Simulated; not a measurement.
**PBE-QIDH/def2-TZVPP run of [NH4]+ (ammonium)**

Aim: the vertical singlet–triplet gap of [NH4]+ (ammonium) at PBE-QIDH/def2-TZVPP, from 2 runs. 

The results are computed with an electronic-structure code.

## (1) The structure to begin with

[NH4]+ has 5 atoms, charge +1, and is taken as a singlet. SMILES: `[NH4+]`. The coordinates come from a PBE0-D4/def2-TZVP relaxation.

Bond lengths: N1–H2 1.024 Å, N1–H3 1.024 Å, N1–H4 1.024 Å, N1–H5 1.024 Å. Angles: H2–N1–H3 109.5°, H2–N1–H4 109.5°, H2–N1–H5 109.5°, H3–N1–H4 109.5°, H3–N1–H5 109.5°, H4–N1–H5 109.5°.

## (2) A single-point energy at PBE-QIDH/def2-TZVPP

run.yaml

```yaml
crystal:
  periodic: [false, false, false]
  atoms:
    - {symbol: "N", position_ang: [0.000010, 0.000010, -0.000000]}
    - {symbol: H, position_ang: [0.453330, -0.447860, 0.801010]}
    - {symbol: H, position_ang: [-0.972430, 0.216180, 0.235210]}
    - {symbol: H, position_ang: [0.023940, -0.633460, -0.803650]}
    - {symbol: H, position_ang: [0.495160, 0.865130, -0.232580]}
basis:
  gaussian:
    orbitals: def2-TZVPP
total_charge: 1
hamiltonian:
  xc: {name: PBE-QIDH}
correlation:
  frozen_orbitals: {H: 0, "N": 1}
accuracy: high
output: {orbitals: {seedname: orbitals}}
```

Command:

```
dft run run.yaml --threads 1 --pin off --max-ram 3480MiB --events-out events.jsonl --progress --plain --runs-dir runs
```

The program printed:

```text
Warning: RAYON_NUM_THREADS=1 ignored (pool sized by the plan → 1); use --threads N
Functional definition: PBE-QIDH
  name "PBE-QIDH"
  parameter a = 3^(-1/3)
  parameter c = 1/3
  exchange = (1 - a)*pbe_x + a*exact_x
  correlation = (1 - c)*pbe_c + c*(mp2_os + mp2_ss)
1521 factors; integrals over basis functions are off by at most 3.6e-9 eV
mean field evaluation 1: about -1538.0756 eV, gradient 6.3e1 eV
mean field evaluation 2: about -1538.0751 eV, gradient 6.3e1 eV
mean field evaluation 4: about -1544.7044 eV, gradient 1.3e0 eV
mean field evaluation 8: about -1544.7089 eV, gradient 1.8e-3 eV
mean field -1544.70894174 eV, -56.7670065676 hartree, gradient 9.4e-8 eV, S^2 0.000000; 0 other end points of the search recorded, 0 dependent functions left out
1 core orbitals not correlated: weight in the atoms' cores, before any rotation towards them, 1.000 or more for the frozen orbitals, at most 0.000 for the correlated occupied ones
reference -1544.70894243 eV, -56.7670065928 hartree; 4, 4 occupied and 82, 82 virtual orbitals, 1521 factors
second order -6.88181644 eV of doubles, -0.00000000 eV of singles
Total energy: -1547.00288124 eV, -56.8513072893 hartree
```

Run time: 3.3 s. Hardware: 1 thread of Arm Neoverse V1, shared host; peak memory 0.16 GiB.

## (3) The triplet

input.yaml

```yaml
crystal:
  periodic: [false, false, false]
  atoms:
    - {symbol: "N", position_ang: [0.000010, 0.000010, -0.000000]}
    - {symbol: H, position_ang: [0.453330, -0.447860, 0.801010]}
    - {symbol: H, position_ang: [-0.972430, 0.216180, 0.235210]}
    - {symbol: H, position_ang: [0.023940, -0.633460, -0.803650]}
    - {symbol: H, position_ang: [0.495160, 0.865130, -0.232580]}
basis:
  gaussian: {orbitals: def2-TZVPP}
total_charge: 1
magnetization: {spin_polarized: true, initial_magnetization: 2}
hamiltonian: {xc: {name: PBE-QIDH}}
correlation: {frozen_orbitals: {H: 0, "N": 1}}
accuracy: high
output: {orbitals: {seedname: orbitals}}
```

Command:

```
dft run input.yaml --threads 1 --pin off --max-ram 3480MiB --events-out events.jsonl --progress --plain --runs-dir runs
```

The program printed, shortened:

```text
Warning: RAYON_NUM_THREADS=1 ignored (pool sized by the plan → 1); use --threads N
[... 2 set-up lines as earlier in the session ...]
[...]
1521 factors; integrals over basis functions are off by at most 3.6e-9 eV
[...]
mean field -1530.34943230 eV, -56.2393043288 hartree, gradient 1.9e-8 eV, S^2 2.004359; 2 other end points of the search recorded, 0 dependent functions left out
1 core orbitals not correlated: weight in the atoms' cores, before any rotation towards them, 1.000 or more for the frozen orbitals, at most 0.000 for the correlated occupied ones
reference -1530.34943332 eV, -56.2393043663 hartree; 5, 3 occupied and 81, 83 virtual orbitals, 1521 factors
second order -6.01345243 eV of doubles, -0.00000000 eV of singles
Total energy: -1532.35391746 eV, -56.3129677999 hartree
```

Wall time 5.4 s (1 thread of Arm Neoverse V1, shared host); peak memory 0.2 GiB.

## (4) Summary of results

Level: PBE-QIDH/def2-TZVPP, 1 core orbital frozen.

```
                                                         quantity         value
                                            singlet: total energy  -56.85131 Eh
                       singlet: HOMO energy (SCF part's orbitals)     -25.64 eV
                       singlet: LUMO energy (SCF part's orbitals)      -4.31 eV
                     singlet: HOMO–LUMO gap (SCF part's orbitals)      21.33 eV
                                            triplet: total energy  -56.31297 Eh
triplet: HOMO energy (SCF part's orbitals) (highest over α and β)     -11.06 eV
                                                    triplet: ⟨S²⟩         2.004
                 vertical energy of the triplet above the singlet     14.649 eV
```

In words: At this shape the triplet lies 14.65 eV (338 kcal/mol) above the singlet.
